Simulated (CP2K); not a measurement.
# Cl2 (chlorine): PM6

Aim: the energy change on altering one bond length of Cl2 (chlorine) at PM6, from 2 runs. 

The calculation is run with CP2K 2026.2.

2 further runs of the same task are left out: 2 that didn't finish.

## Step 1: The molecule

The species is Cl2 (2 atoms), meant as a singlet with charge 0. SMILES: `ClCl`. Geometry: relaxed at PBE0-D4/def2-TZVP.

Bond lengths: Cl1–Cl2 1.982 Å.

## Step 2: A single-point energy at PM6

File job.inp:

```
&GLOBAL
   PROJECT_NAME job
   RUN_TYPE ENERGY
   PRINT_LEVEL MEDIUM
&END GLOBAL

&FORCE_EVAL
   METHOD QUICKSTEP
   &DFT
      CHARGE 0
      MULTIPLICITY 1
      ! Quickstep
      &QS
         METHOD PM6
         EPS_DEFAULT 1.0E-10
         &SE
            &COULOMB
               CUTOFF [angstrom] 50
               RC_RANGE [angstrom] 0
            &END COULOMB
            &EXCHANGE
               CUTOFF [angstrom] 50
               RC_RANGE [angstrom] 0
            &END EXCHANGE
         &END SE
      &END QS
      &POISSON
         PERIODIC NONE
         POISSON_SOLVER ANALYTIC
      &END POISSON
      ! SCF settings
      &SCF
         SCF_GUESS ATOMIC
         EPS_SCF 1.0E-07
         MAX_SCF 50
         &OT ON
            MINIMIZER DIIS
            PRECONDITIONER FULL_ALL
         &END OT
         &OUTER_SCF
            EPS_SCF 1.0E-07
            MAX_SCF 5
         &END OUTER_SCF
      &END SCF
      ! extra output
      &PRINT
         &MOMENTS
            PERIODIC F
            REFERENCE COM
            MAX_MOMENT 1
         &END MOMENTS
         &MO_CUBES
            NLUMO 1
            NHOMO -1
            WRITE_CUBE F
         &END MO_CUBES
         &HIRSHFELD OFF
         &END HIRSHFELD
      &END PRINT
   &END DFT
   ! structure
   &SUBSYS
      &CELL
         ABC [angstrom] 9.7 8.6 8.9
         PERIODIC NONE
      &END CELL
      &COORD
         UNIT bohr
         Cl     1.5981225    -0.5321469     0.8193852
         Cl    -1.5981225     0.5321469    -0.8193852
      &END COORD
      &TOPOLOGY
         &CENTER_COORDINATES
         &END CENTER_COORDINATES
      &END TOPOLOGY
   &END SUBSYS
&END FORCE_EVAL
```

Run with:

```bash
$ OMP_NUM_THREADS=1 cp2k.psmp -i job.inp -o job.out
```

The log of the run:

```text
CP2K| version string:                                       CP2K version 2026.2
[...]
 GLOBAL| Method name                                                        CP2K
[...]
 GLOBAL| Run type                                                         ENERGY
[...]
                             - Atoms:                                          2
[...]
                             - Spherical basis functions:                     18
[...]
 Number of electrons:                                                         14
[...]
     1 OT DIIS     0.15E+00    0.0     0.11422417       -18.2938572840 -1.83E+01
[...]
    18 OT DIIS     0.15E+00    0.0     0.00000009       -18.6815555498 -1.40E-12
  *** SCF run converged in    18 steps ***
  Core-core repulsion energy [eV]:                            303.13162943525441
  Core Hamiltonian energy [eV]:                              -799.78512666059214
  Two-electron integral energy [eV]:                          -23.39496375807463
  Electronic energy [eV]:                                    -811.48260853962950
  Total energy [eV]:                                         -508.35097910437503
  Atomic reference energy [eV]:                               508.33300256459648
  Heat of formation [kcal/mol]:                                -0.41454888825902
[...]
 SE_DIPOLE| Moment [Debye]          0.00000024       0.00000017       0.00000004
 SE_DIPOLE| Derivative [a.u.]       0.00000000       0.00000000       0.00000000
 *** WARNING in qs_scf_post_se.F:140 :: Printing of MO cube files not ***
 *** implemented for Semi-Empirical method.                           ***
 ENERGY| Total FORCE_EVAL ( QS ) energy [hartree]            -18.681555549843644
[...]
```

Run time: 0.28 s. Hardware: 1 thread of Arm Neoverse V2, shared host.

## Step 3: The distorted shape at the same level

File molecule.inp:

```
&GLOBAL
  PROJECT molecule
  RUN_TYPE ENERGY
  PRINT_LEVEL MEDIUM
&END GLOBAL

&FORCE_EVAL
  METHOD Quickstep
  &DFT
    CHARGE 0
    MULTIPLICITY 1
    &QS
      METHOD PM6
      EPS_DEFAULT 1.0E-10
      &SE
        &COULOMB
          CUTOFF [angstrom] 50
          RC_RANGE [angstrom] 0
        &END COULOMB
        &EXCHANGE
          CUTOFF [angstrom] 50
          RC_RANGE [angstrom] 0
        &END EXCHANGE
      &END SE
    &END QS
    ! cluster boundary conditions
    &POISSON
      PERIODIC NONE
      POISSON_SOLVER ANALYTIC
    &END POISSON
    ! SCF settings
    &SCF
      SCF_GUESS ATOMIC
      EPS_SCF 1.0E-07
      MAX_SCF 50
      &OT ON
        MINIMIZER DIIS
        PRECONDITIONER FULL_ALL
      &END OT
      &OUTER_SCF
        EPS_SCF 1.0E-07
        MAX_SCF 5
      &END OUTER_SCF
    &END SCF
    &PRINT
      &MOMENTS
        PERIODIC F
        REFERENCE COM
        MAX_MOMENT 1
      &END MOMENTS
      &MO_CUBES
        NLUMO 1
        NHOMO -1
        WRITE_CUBE F
      &END MO_CUBES
      &HIRSHFELD OFF
      &END HIRSHFELD
    &END PRINT
  &END DFT
  ! structure
  &SUBSYS
    &CELL
      ABC [angstrom] 9.9 8.6 9
      PERIODIC NONE
    &END CELL
    &COORD
      UNIT bohr
      Cl     2.0775838    -0.6917985     1.0652141
      Cl    -1.5981225     0.5321469    -0.8193852
    &END COORD
    &TOPOLOGY
      &CENTER_COORDINATES
      &END CENTER_COORDINATES
    &END TOPOLOGY
  &END SUBSYS
&END FORCE_EVAL
```

Run with:

```bash
$ OMP_NUM_THREADS=1 cp2k.psmp -i molecule.inp > molecule.out 2>&1
```

The log of the run:

```text
CP2K| version string:                                       CP2K version 2026.2
[...]
 GLOBAL| Method name                                                        CP2K
[...]
 GLOBAL| Run type                                                         ENERGY
[...]
                             - Atoms:                                          2
[...]
                             - Spherical basis functions:                     18
[...]
 Number of electrons:                                                         14
[...]
     1 OT DIIS     0.15E+00    0.0     0.10941177       -18.3398063740 -1.83E+01
[...]
    22 OT DIIS     0.15E+00    0.0     0.00000004       -18.6574038951 -8.53E-13
  *** SCF run converged in    22 steps ***
  Core-core repulsion energy [eV]:                            271.40656988663255
  Core Hamiltonian energy [eV]:                              -796.45229873293215
  Two-electron integral energy [eV]:                           34.70389937754206
  Electronic energy [eV]:                                    -779.10034904416125
  Total energy [eV]:                                         -507.69377915752870
  Atomic reference energy [eV]:                               508.33300256459648
  Heat of formation [kcal/mol]:                                14.74084312187079
[...]
 SE_DIPOLE| Moment [Debye]         -0.00000001      -0.00000003      -0.00000001
 SE_DIPOLE| Derivative [a.u.]       0.00000000       0.00000000       0.00000000
 *** WARNING in qs_scf_post_se.F:140 :: Printing of MO cube files not ***
 *** implemented for Semi-Empirical method.                           ***
 ENERGY| Total FORCE_EVAL ( QS ) energy [hartree]            -18.657403895142409
[...]
```

It took 0.3 s on 1 thread of Arm Neoverse V2, shared host.

## Step 4: Summary of results

At PM6:

| quantity | value |
| --- | --- |
| first shape: total energy | -18.68156 Eh |
| first shape: dipole moment | 0.00 D |
| first shape: heat of formation | -0.4 kcal/mol |
| distorted shape: total energy | -18.65740 Eh |
| distorted shape: dipole moment | 0.00 D |
| distorted shape: heat of formation | 14.7 kcal/mol |
| energy change with the Cl1–Cl2 bond stretched from 1.982 to 2.280 Å | 0.657 eV |

What this shows: With the Cl1–Cl2 bond stretched from 1.982 to 2.280 Å the energy rises by 0.66 eV (15.2 kcal/mol). The first shape isn't relaxed at this level, so the change isn't measured from a minimum.
